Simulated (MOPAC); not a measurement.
# PM6-D3 run of BSiH4F (SMILES FB[SiH3])

Aim: the adiabatic ionisation energy of BSiH4F at PM6-D3, from 2 runs. 

The results are computed with MOPAC 23.2.5.

6 further runs of the same task are left out: 6 set aside as unsound or not needed.

**1. The molecule**

The species is BSiH4F (7 atoms), meant as a singlet with charge 0. SMILES: `FB[SiH3]`. All atoms were displaced at random from a relaxed shape. The run starts from this shape.

Bond lengths: F1–B2 1.303 Å, B2–Si3 2.033 Å, B2–H4 1.197 Å, Si3–H5 1.492 Å, Si3–H6 1.517 Å, Si3–H7 1.507 Å. Angles: F1–B2–Si3 120.5°, F1–B2–H4 116.8°, Si3–B2–H4 122.7°, B2–Si3–H5 109.7°, B2–Si3–H6 108.9°, B2–Si3–H7 113.9°, H5–Si3–H6 107.1°, H5–Si3–H7 108.1°, H6–Si3–H7 108.8°.

**2. A structure relaxation at PM6-D3**

run.mop reads:

```
PM6-D3 CHARGE=0 DISP PRECISE GNORM=0.01 GRADIENTS CYCLES=300 AUX(PRECISION=9) THREADS=1
PM6-D3 optimise
FB[SiH3]
F -1.358289 1 -1.602336 1 0.593752 1
B -0.188411 1 -1.184652 1 0.199565 1
Si 0.133013 1 0.790182 1 -0.163513 1
H 0.672591 1 -2.009484 1 0.099444 1
H 0.716399 1 0.963293 1 -1.525693 1
H 1.154607 1 1.312497 1 0.828799 1
H -1.108936 1 1.638471 1 -0.073574 1
```

Command:

```sh
$ mopac run.mop
```

run.out:

```text
MOPAC v23.2.5
PM6-D3 CALCULATION RESULTS
[...]
 *  GNORM      - EXIT WHEN GRADIENT NORM DROPS BELOW 0.010
[...]
           Empirical Formula: H4 F B Si  =     7 atoms
      MOLECULAR POINT GROUP   :   C1
[...]
 CYCLE:     1 TIME:   0.000 TIME LEFT:  2.00D  GRAD.:    50.392 HEAT: -33.28052
[...]
 CYCLE:    40 TIME:   0.000 TIME LEFT:  2.00D  GRAD.:     0.001 HEAT: -34.65655
[...]
     SCF FIELD WAS ACHIEVED
[...]
                              SUM =        -34.65655 KCAL/MOL = FINAL HEAT OF FORMATION
          TOTAL ENERGY            =       -653.01433 EV
          ELECTRONIC ENERGY       =      -1294.93105 EV
          CORE-CORE REPULSION     =        641.91672 EV
          COSMO AREA              =        106.55 SQUARE ANGSTROMS
          COSMO VOLUME            =         93.43 CUBIC ANGSTROMS
          GRADIENT NORM           =          0.00131          =       0.00049 PER ATOM
          IONIZATION POTENTIAL    =          9.362887 EV
          HOMO LUMO ENERGIES (EV) =         -9.363 -0.441
          NO. OF FILLED LEVELS    =          9
          MOLECULAR WEIGHT        =         61.9255         POINT GROUP:  Cs
[...]
                             CARTESIAN COORDINATES
   1    F       -1.379337655    -1.640467099     0.568642142
   2    B       -0.172036169    -1.192200759     0.225833754
   3   Si        0.141969378     0.836452947    -0.167779429
   4    H        0.664866572    -2.042141316     0.173114153
   5    H        0.658756568     0.923409775    -1.564102586
   6    H        1.185308526     1.299038641     0.792334455
   7    H       -1.083791129     1.670488175    -0.026860336
           Empirical Formula: H4 F B Si  =     7 atoms
      MOLECULAR POINT GROUP   :   Cs
[...]
              NET ATOMIC CHARGES AND DIPOLE CONTRIBUTIONS
  ATOM NO.   TYPE          CHARGE      No. of ELECS.   s-Pop       p-Pop       d-Pop
    1          F          -0.270413        7.2704     1.94817     5.32224
    2          B           0.175921        2.8241     1.17760     1.64648
    3         Si           0.121206        3.8788     1.27609     2.14613     0.45657
    4          H           0.016064        0.9839     0.98394
    5          H          -0.013703        1.0137     1.01370
    6          H          -0.013697        1.0137     1.01370
    7          H          -0.015378        1.0154     1.01538
 DIPOLE           X         Y         Z       TOTAL
 POINT-CHG.     1.739     1.183    -0.579     2.181
 HYBRID        -0.650    -0.436     0.215     0.812
 SUM            1.089     0.747    -0.364     1.370
[...]
 * JOB ENDED NORMALLY *
[...]
```

It took 0.1 s on 1 thread of Arm Neoverse V1, shared host.

Step by step:

```tsv
step	energy from the first frame kept (eV)	largest force (eV/Å)
0	0.0000	1.2713
2	-0.0534	0.2146
4	-0.0572	0.0970
6	-0.0589	0.0841
8	-0.0593	0.0222
10	-0.0595	0.0151
12	-0.0595	0.0076
14	-0.0595	0.0072
16	-0.0595	0.0057
18	-0.0596	0.0017
20	-0.0596	0.0022
22	-0.0596	0.0042
24	-0.0596	0.0040
26	-0.0596	0.0022
28	-0.0596	0.0040
30	-0.0596	0.0032
32	-0.0596	0.0054
34	-0.0596	0.0103
36	-0.0597	0.0023
38	-0.0597	0.0004
39	-0.0597	0.0000
```

After the run. Bond lengths: F1–B2 1.333 Å, B2–Si3 2.090 Å, B2–H4 1.194 Å, Si3–H5 1.491 Å, Si3–H6 1.491 Å, Si3–H7 1.489 Å. Angles: F1–B2–Si3 120.7°, F1–B2–H4 114.0°, Si3–B2–H4 125.3°, B2–Si3–H5 106.6°, B2–Si3–H6 106.6°, B2–Si3–H7 113.7°, H5–Si3–H6 110.0°, H5–Si3–H7 109.9°, H6–Si3–H7 109.9°.

**3. The doublet cation: a structure relaxation at PM6-D3**

bfh4si.mop reads:

```
DOUBLET UHF CYCLES=300 CHARGE=1 GNORM=0.05 DISP PM6-D3 AUX(PRECISION=6) THREADS=1
BFH4Si optimise

F     -1.379338 1    -1.640467 1     0.568642 1
B     -0.172036 1    -1.192201 1     0.225834 1
Si     0.141969 1     0.836453 1    -0.167779 1
H      0.664867 1    -2.042141 1     0.173114 1
H      0.658757 1     0.923410 1    -1.564103 1
H      1.185309 1     1.299039 1     0.792334 1
H     -1.083791 1     1.670488 1    -0.026860 1
```

Command:

```sh
$ mopac bfh4si.mop
```

bfh4si.out:

```text
MOPAC v23.2.5
PM6-D3 CALCULATION RESULTS
[...]
 *  GNORM      - EXIT WHEN GRADIENT NORM DROPS BELOW 0.050
[...]
           Empirical Formula: H4 F B Si  =     7 atoms
      MOLECULAR POINT GROUP   :   Cs
[...]
 CYCLE:     1 TIME:   0.008 TIME LEFT:  2.00D  GRAD.:   128.249 HEAT:  176.4749
[...]
 CYCLE:    27 TIME:   0.000 TIME LEFT:  2.00D  GRAD.:     0.050 HEAT:  159.9261
[...]
     SCF FIELD WAS ACHIEVED
[...]
                              SUM =        159.92609 KCAL/MOL = FINAL HEAT OF FORMATION
          TOTAL ENERGY            =       -644.57131 EV
          ELECTRONIC ENERGY       =      -1281.53219 EV
          CORE-CORE REPULSION     =        636.96088 EV
          COSMO AREA              =        109.88 SQUARE ANGSTROMS
          COSMO VOLUME            =         97.21 CUBIC ANGSTROMS
          GRADIENT NORM           =          0.04983          =       0.01883 PER ATOM
          IONIZATION POTENTIAL    =         13.819561 EV
          ALPHA SOMO LUMO (EV)    =        -13.820 -5.622
          BETA  SOMO LUMO (EV)    =        -16.792 -7.262
          NO. OF ALPHA ELECTRONS  =          9
          NO. OF BETA  ELECTRONS  =          8
          MOLECULAR WEIGHT        =         61.9255         POINT GROUP:  Cs
[...]
                             CARTESIAN COORDINATES
   1    F       -1.414236875    -1.649472259     0.590322066
   2    B       -0.220602547    -1.317510099     0.251913253
   3   Si        0.191444280     0.990531468    -0.205666906
   4    H        0.805474498    -1.897263021     0.097020614
   5    H        0.664503567     0.750614870    -1.577594483
   6    H        1.177814846     1.134797806     0.876131219
   7    H       -1.173249544     1.498780012    -0.000605295
           Empirical Formula: H4 F B Si  =     7 atoms
      MOLECULAR POINT GROUP   :   Cs
[...]
              NET ATOMIC CHARGES AND DIPOLE CONTRIBUTIONS
  ATOM NO.   TYPE          CHARGE      No. of ELECS.   s-Pop       p-Pop       d-Pop
    1          F          -0.193262        7.1933     1.94242     5.25084
    2          B           0.455267        2.5447     1.18933     1.35540
    3         Si           0.724151        3.2758     1.23256     1.63636     0.40693
    4          H           0.080965        0.9190     0.91903
    5          H          -0.023981        1.0240     1.02398
    6          H          -0.023983        1.0240     1.02398
    7          H          -0.019158        1.0192     1.01916
 DIPOLE           X         Y         Z       TOTAL
 POINT-CHG.     3.442     2.264    -1.180     4.285
 HYBRID        -0.561     0.007     0.136     0.577
 SUM            2.881     2.271    -1.044     3.815
[...]
                    (S**2)  =    0.752706
[...]
 * JOB ENDED NORMALLY *
[...]
```

Run time: 0.1 s. Hardware: 1 thread of Arm Neoverse V1, shared host.

The path in brief:

```tsv
step	energy from the first frame kept (eV)	largest force (eV/Å)
0	0.0000	3.7874
2	-0.5924	2.0747
4	-0.6812	0.3902
6	-0.6944	0.1503
8	-0.7055	0.2368
10	-0.7147	0.1113
12	-0.7164	0.0636
14	-0.7171	0.0235
16	-0.7172	0.0150
18	-0.7174	0.0135
20	-0.7175	0.0195
22	-0.7176	0.0251
24	-0.7176	0.0019
26	-0.7176	0.0016
```

After the run. Bond lengths: F1–B2 1.284 Å, B2–H4 1.189 Å, Si3–H5 1.471 Å, Si3–H6 1.471 Å, Si3–H7 1.471 Å. Angles: F1–B2–H4 135.3°, H5–Si3–H6 119.1°, H5–Si3–H7 119.0°, H6–Si3–H7 119.1°. A long bond or contact: B2–Si3 2.389 Å.

**4. Outcome**

At PM6-D3:

| quantity | value |
| --- | --- |
| run 1, PM6-D3: total energy at the end | -23.99783 Eh |
| run 1, PM6-D3: dipole moment | 1.37 D |
| run 1, PM6-D3: HOMO energy | -9.36 eV |
| run 1, PM6-D3: LUMO energy | -0.44 eV |
| run 1, PM6-D3: HOMO–LUMO gap | 8.92 eV |
| run 1, PM6-D3: dispersion energy | -3.88 kJ/mol |
| run 1, PM6-D3: heat of formation | -34.7 kcal/mol |
| doublet cation: total energy at the end | -23.68756 Eh |
| doublet cation: HOMO energy (over α and β) | -13.82 eV |
| doublet cation: LUMO energy (over α and β) | -7.26 eV |
| doublet cation: dispersion energy | -4.37 kJ/mol |
| doublet cation: heat of formation | 159.9 kcal/mol |
| doublet cation: ⟨S²⟩ | 0.753 |
| adiabatic ionisation energy (to the doublet cation, no zero-point term) | 8.438 eV |

The adiabatic ionisation energy (to the doublet cation, no zero-point term) is 8.44 eV (195 kcal/mol). The optimisation (run 1, PM6-D3) took 39 steps and changed the energy by -0.060 eV. The optimisation (doublet cation) took 26 steps and changed the energy by -0.718 eV.
